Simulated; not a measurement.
Gas-phase reaction in SMILES: CC(=O)N -> CC([NH])=O + H atom (the H-N bond breaks)

Wanted: bond dissociation energy (electronic), in kcal/mol. Conventions: no spin-orbit coupling; non-relativistic; six Cartesian d functions in 6-31G* and its kin unless marked 5d; dispersion terms only where a functional's name holds one; open shells spin-unrestricted. First-principles rows: single points at B3LYP-D3(BJ) geometries.

| species | coefficient | E at B3LYP/6-31G*, Eh | E at PBE0/def2-TZVPD, Eh |
|---|---|---|---|
| CC(N)=O | -1 | -209.21197 | -209.06666 |
| CC([NH])=O | +1 | -208.53180 | -208.38102 |
| H atom | +1 | -0.50027 | -0.50104 |

 1 Eh = 627.5095 kcal/mol.

Work the quantity out at each level.


- B3LYP/6-31G*: the sum of coefficient times E is 0.17990 Eh, or 112.89 kcal/mol. Result: 112.9 kcal/mol.
- PBE0/def2-TZVPD: the sum of coefficient times E is 0.18460 Eh, or 115.84 kcal/mol. Result: 115.8 kcal/mol.
